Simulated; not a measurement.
in.yaml

```yaml
crystal:
  periodic: [false, false, false]
  atoms:
    - {symbol: H, position_ang: [-2.430273, 0.054876, 0.000000]}
    - {symbol: H, position_ang: [-1.354273, 0.054876, 0.000000]}
    - {symbol: Si, position_ang: [0.085727, 0.054876, 0.000000]}
    - {symbol: H, position_ang: [0.697908, -0.819409, 1.090012]}
    - {symbol: H, position_ang: [0.697908, -0.819409, -1.090012]}
basis:
  gaussian: {orbitals: 6-31G}
magnetization: {spin_polarized: false, initial_magnetization: 1}
correlation: {method: bccd, electrons: outside_noble_gas}
```

```sh
$ dft run in.yaml --threads 1 --pin off --events-out ev --progress --plain --max-ram 2393MiB
```

Question: One thing in this input was set wrong on purpose, beside settings that are merely unusual. What is the gravest fault, and what does the program do?

Answer: Multiplicity of wrong parity. How the run ends: refused.
```
Error: a molecule whose nuclei and cores have a total charge of 18 cannot have a net charge of 0 together with 1 unpaired electrons
```

Cost: the BCCD/6-31G run behind this (5 atoms in its input) lasted 0.03 s of wall time on one thread of Arm Neoverse N1. The host was shared with other jobs. The program was a development build.
